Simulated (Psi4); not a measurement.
**One shape, several levels: triplet H8Si3**

Aim: a comparison of 6 runs (UHF/6-31G*, U-revPBE/6-31G*, UPBE/6-31G*, USVWN5/6-31G*, UCCSD/6-31G*, UCCSD(T)/6-31G*) of triplet H8Si3. 

The results are computed with Psi4 1.11.

## (1) The structure to begin with

H8Si3: 11 atoms, total charge 0, spin state triplet. SMILES of the parent species: `[SiH3][SiH2][SiH3]`. Geometry: relaxed at PBE0-D4/def2-TZVP. That shape belongs to the parent species and isn't relaxed for this state.

Bond lengths: Si1–Si2 2.338 Å, Si2–Si3 2.338 Å, Si1–H4 1.488 Å, Si1–H5 1.488 Å, Si1–H6 1.488 Å, Si2–H7 1.490 Å, Si2–H8 1.490 Å, Si3–H9 1.488 Å, Si3–H10 1.488 Å, Si3–H11 1.488 Å. Some angles: Si1–Si2–Si3 110.4°, Si1–Si2–H7 109.6°, Si1–Si2–H8 109.6°, Si3–Si2–H7 109.6°, Si3–Si2–H8 109.6°, Si2–Si1–H4 111.2°, Si2–Si1–H5 109.8°, Si2–Si1–H6 109.8°, Si2–Si3–H9 109.8°, Si2–Si3–H10 109.8°.

## (2) The energy at UHF/6-31G(d) (spherical functions) (run 1)

Contents of job.in:

```
memory 1600 mb

molecule {
  0 3
  Si    -2.44260330     2.58274539    -0.99261644
  Si    -0.87413061    -1.52557590    -0.55996365
  Si     3.08390075    -1.46340391     1.40359408
  H     -4.96213734     2.58461622    -2.23955222
  H     -0.66901974     4.12043443    -2.53992419
  H     -2.68821100     3.77962232     1.53944649
  H     -0.64893195    -2.72150798    -3.09945320
  H     -2.66523193    -3.06286810     0.97583567
  H      2.86473032    -0.29279417     3.95034018
  H      4.88271216     0.06005550    -0.12859586
  H      4.11886596    -4.06132380     1.69087024
  units au
  symmetry c1
}

set basis 6-31G*
set reference uhf
set puream true
set e_convergence 1e-09
set d_convergence 1e-08
set scf_type pk
set maxiter 100

energy_value, wavefunction = energy("scf", return_wfn=True)
oeprop(wavefunction, "LOWDIN_CHARGES", "WIBERG_LOWDIN_INDICES", "MULLIKEN_CHARGES", title="SCF")
print_variables()
```

On the command line:

```bash
$ psi4 -i job.in -o job.out -n 1
```

job.out:

```text
Psi4 1.11 release

   => Loading Basis Set <=

    Name: 6-31G*
    Role: ORBITAL
    Keyword: BASIS

         ---------------------------------------------------------
                                   SCF
                              UHF Reference
                        1 Threads,   1525 MiB Core
         ---------------------------------------------------------

  ==> Geometry <==

    Molecular point group: c1
    Full point group: C1

    Geometry (in Bohr), charge = 0, multiplicity = 3:

[... 85 lines left out ...]
                        Total Energy        Delta E     RMS |[F,P]|
[... 6 lines left out ...]
   @UHF iter   5:  -871.13642225367971   -5.12906e-04   6.59223e-05 DIIS
[... 5 lines left out ...]
   @UHF iter  11:  -871.13660394141607   -1.47967e-07   5.00854e-07 DIIS
[... 5 lines left out ...]
   @UHF iter  17:  -871.13660394754629   -1.98952e-11   1.30052e-08 DIIS
[... 8 lines left out ...]
   @S   Expected:                1.000000000E+00
[... 51 lines left out ...]
    Two-Electron Energy =                 527.4775576831683566
[... 189 lines left out ...]
  "SCF TOTAL ENERGY"         =>    -871.136603947577
[... 2 lines left out ...]
  Array Variable Map:
  ----------------------------------------------------------------------------
  "CURRENT DIPOLE"           =>       0.000273308319 ... -0.000067472416 1 by 3
  "SCF DIPOLE"               =>       0.000273308319 ... -0.000067472416 1 by 3
  "SCF TOTAL ENERGIES"       =>    -870.488670795398 ... -871.136603947577 1 by 19

    Psi4 run time: 0:00:01.68
```

It took 2.5 s on 1 thread of Intel Xeon 6975P-C (Granite Rapids), shared host; peak memory 0.24 GiB.

## (3) Energy and forces at U-revPBE/6-31G(d) (spherical functions) (run 2)

Contents of job.json:

```json
{
 "schema_name": "qcschema_input",
 "schema_version": 1,
 "molecule": {
  "schema_name": "qcschema_molecule",
  "schema_version": 2,
  "symbols": ["Si", "Si", "Si", "H", "H", "H", "H", "H", "H", "H", "H"],
  "geometry": [-2.4426033, 2.58274539, -0.99261644, -0.87413061, -1.5255759, -0.55996365, 3.08390075, -1.46340391, 1.40359408, -4.96213734, 2.58461622, -2.23955222, -0.66901974, 4.12043443, -2.53992419, -2.688211, 3.77962232, 1.53944649, -0.64893195, -2.72150798, -3.0994532, -2.66523193, -3.0628681, 0.97583567, 2.86473032, -0.29279417, 3.95034018, 4.88271216, 0.0600555, -0.12859586, 4.11886596, -4.0613238, 1.69087024],
  "molecular_charge": 0,
  "molecular_multiplicity": 3,
  "fix_symmetry": "c1"
 },
 "driver": "gradient",
 "model": {
  "method": "revpbe",
  "basis": "6-31G*"
 },
 "keywords": {
  "reference": "uks",
  "puream": true,
  "e_convergence": 1e-09,
  "d_convergence": 1e-08,
  "scf_type": "pk",
  "dft_radial_points": 99,
  "dft_spherical_points": 590,
  "maxiter": 100
 }
}
```

On the command line:

```bash
$ psi4 --qcschema job.json -n 1 --memory 1600MB
```

stdout:

```text
Psi4 1.11 release

gradient() will perform analytic gradient computation.

   => Loading Basis Set <=

    Name: 6-31G*
    Role: ORBITAL
    Keyword: BASIS

         ---------------------------------------------------------
                                   SCF
                              UKS Reference
                        1 Threads,   1525 MiB Core
         ---------------------------------------------------------

  ==> Geometry <==

    Molecular point group: c1
    Full point group: C1

    Geometry (in Bohr), charge = 0, multiplicity = 3:

[... 137 lines left out ...]
   @UKS iter   1:  -872.71471913517769   -2.17863e-01   4.41623e-03 DIIS/ADIIS
[... 5 lines left out ...]
   @UKS iter   7:  -872.80974164792337   -7.71465e-07   5.97943e-06 DIIS
[... 5 lines left out ...]
   @UKS iter  13:  -872.80974188954247   -3.86535e-12   8.01641e-09 DIIS
[... 13 lines left out ...]
   @S   Observed:                1.000000000E+00
[... 51 lines left out ...]
    DFT Exchange-Correlation Energy =     -65.4816151059226286
[... 28 lines left out ...]
 Dipole Z            :         -0.2582974            0.2470364           -0.0112611
[... 82 lines left out ...]
    Blocking Scheme        =         OCTREE
    BS radius alpha        =              1
    Pruning alpha          =              1
    Radial Points          =             99
    Spherical Points       =            590
    Total Points           =         607948
    Total Blocks           =           4289
    Max Points             =            256
    Max Functions          =             68
    Weights Tolerance      =       1.00E-15

  -Total Gradient:
     Atom            X                  Y                   Z
    ------   -----------------  -----------------  -----------------
       1        0.011490415792    -0.017639979928     0.004246585307
       2        0.003424193212     0.005934155402     0.002109807687
       3       -0.018925485900     0.004652849890    -0.009012647661
[... 7 lines of this table left out ...]
      11       -0.017305556299     0.015200577526    -0.007213533715

	total time  =          5 seconds =       0.08 minutes

    Psi4 run time: 0:00:23.92
```

Wall time 25 s (1 thread of Intel Xeon 6975P-C (Granite Rapids), shared host); peak memory 0.79 GiB.

Runs 3 to 5 aren't shown in full; the table further down has their settings and results.

## (4) A single-point energy at UCCSD(T)/6-31G(d) (spherical functions) (run 6)

Contents of h8si3.inp:

```
memory 1600 mb

molecule {
  0 3
  Si    -1.292570     1.366730    -0.525270
  Si    -0.462570    -0.807300    -0.296320
  Si     1.631930    -0.774400     0.742750
  H     -2.625850     1.367720    -1.185120
  H     -0.354030     2.180440    -1.344070
  H     -1.422540     2.000090     0.814640
  H     -0.343400    -1.440160    -1.640160
  H     -1.410380    -1.620800     0.516390
  H      1.515950    -0.154940     2.090430
  H      2.583820     0.031780    -0.068050
  H      2.179610    -2.149160     0.894770
  symmetry c1
}

set basis 6-31G*
set reference uhf
set puream true
set e_convergence 1e-09
set d_convergence 1e-08
set scf_type pk
set num_frozen_docc 15
set maxiter 100

energy("ccsd(t)")
```

On the command line:

```bash
$ psi4 -i h8si3.inp -o h8si3.out -n 1
```

h8si3.out:

```text
Psi4 1.11 release

   => Loading Basis Set <=

    Name: 6-31G*
    Role: ORBITAL
    Keyword: BASIS

         ---------------------------------------------------------
                                   SCF
                              UHF Reference
                        1 Threads,   1525 MiB Core
         ---------------------------------------------------------

  ==> Geometry <==

    Molecular point group: c1
    Full point group: C1

    Geometry (in Angstrom), charge = 0, multiplicity = 3:

[... 89 lines left out ...]
   @UHF iter   2:  -871.12553290846893   -5.11542e-02   9.32747e-04 DIIS/ADIIS
[... 8 lines left out ...]
   @UHF iter  11:  -871.13660394149133   -1.47966e-07   5.00853e-07 DIIS
[... 11 lines left out ...]
   @Spin Contamination Metric:   1.283177547E-02
[... 54 lines left out ...]
    Two-Electron Energy =                 527.4775575702660717
[... 161 lines left out ...]
	One-electron energy          =    -89.67080000853210
[... 119 lines left out ...]
    Opposite-spin MP2 correlation energy      =   -0.197967274304509
[... 9 lines left out ...]
      * CCSD total energy                     = -871.438285571260508
[... 10 lines left out ...]
    Nuclear Rep. energy (wfn)                =  193.117837117706443
    SCF energy          (wfn)                = -871.136603947652247
    Reference energy    (file100)            = -871.136603947668277
    CCSD energy         (file100)            =   -0.301681623592175
    Total CCSD energy   (file100)            = -871.438285571260508

    Number of ijk index combinations:
    Spin Case AAA:                                 165
    Spin Case BBB:                                  84
    Spin Case AAB:                                 495
    Spin Case ABB:                                 396
    AAA (T) energy                             =   -0.000263322398443
    BBB (T) energy                             =   -0.000094521597197
    AAB (T) energy                             =   -0.005680242055263
    ABB (T) energy                             =   -0.003943593730420
    (T) energy                                   =   -0.009981679781324
      * CCSD(T) total energy                     = -871.448267251041784

    Psi4 run time: 0:00:19.26
```

It took 20 s on 1 thread of Intel Xeon 6975P-C (Granite Rapids), shared host; peak memory 0.35 GiB.

## (5) All runs side by side

```csv
run,level,task,frozen core orbitals,energy (Eh),dipole moment (D),HOMO energy (eV),⟨S²⟩,wall time
1,UHF/6-31G* (spherical functions),energy,0,-871.136604,0.00,-3.28,2.013,2.5 s
2,U-revPBE/6-31G* (spherical functions),gradient,0,-872.809742,0.09,-1.34,2.004,25 s
3,UPBE/6-31G* (spherical functions),gradient,0,-872.519502,0.10,-1.38,2.003,25 s
4,USVWN5/6-31G* (spherical functions),gradient,0,-869.429284,0.13,-1.43,2.002,15 s
5,UCCSD/6-31G* (spherical functions),energy,15,-871.438286,–,-3.28,2.013,15 s
6,UCCSD(T)/6-31G* (spherical functions),energy,15,-871.448267,–,-3.28,2.013,20 s
```

## (6) Results

```
                                                         quantity          value
                                              run 6: total energy  -871.44827 Eh
run 6: HOMO energy (Hartree–Fock orbitals) (highest over α and β)       -3.28 eV
 run 6: LUMO energy (Hartree–Fock orbitals) (lowest over α and β)       -2.64 eV
              run 6: correlation energy (15 core orbitals frozen)     -311.7 mEh
                                            run 6: (T) correction      -9.98 mEh
                                                      run 6: ⟨S²⟩          2.013
                                             run 6: T1 diagnostic          0.037
```

**Reading.** Below the Hartree–Fock energy in this basis: UCCSD -301.7 mEh; UCCSD(T) -311.7 mEh. Among the runs that give it from their own density at one geometry, the dipole moment runs from 0.00 D (UHF/6-31G*) to 0.13 D (USVWN5/6-31G*). Totals of different functionals can't be ranked against each other. All runs together took 1.7 min, the longest 25 s.
